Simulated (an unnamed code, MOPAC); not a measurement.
Species: S$_{2}$ (charge 0, triplet). SMILES: S=S
Geometry from a B3LYP-D3(BJ)/def2-TZVP (unnamed code) optimisation:
```xyz
2

S      0.0000     0.0000    -0.9518
S      0.0000     0.0000     0.9518
```
Charge 0, spin multiplicity 3.

Wanted: vertical electron affinity to the doublet, in eV. Set-up: spin-orbit terms left out; non-relativistic; each state is the SCF solution reached for its charge and spin; 6-31G* and kin with 6d, 5d where marked; UHF or UKS for open shells. First-principles rows: single points at B3LYP-D3(BJ) geometries (unnamed code). Semi-empirical rows: differences of heats of formation at the shared geometry for vertical values. Anions need diffuse functions, which STO-3G, LANL2DZ, def2-SVP, cc-pVDZ and Pople sets without + lack.

| species | coefficient | E at B3LYP/6-31G* (unnamed code), Eh | E at PBE/def2-TZVPD (unnamed code), Eh | heat of formation at MNDO (MOPAC), kcal/mol |
|---|---|---|---|---|
| charge -1, doublet | -1 | -796.40702 | -796.11353 | -1.62 |
| charge 0, triplet | +1 | -796.36258 | -796.06200 | 42.14 |

 1 Eh = 27.2114 eV and 1 eV = 23.0605 kcal/mol.

Question: Work the quantity out at each level.

Answer: 
- B3LYP/6-31G*: the sum of coefficient times E is 0.04444 Eh, or 1.209 eV. Result: 1.21 eV.
- PBE/def2-TZVPD: the sum of coefficient times E is 0.05153 Eh, or 1.402 eV. Result: 1.40 eV.
- MNDO: the sum of coefficient times heat of formation is 43.76 kcal/mol, or 1.90 eV.
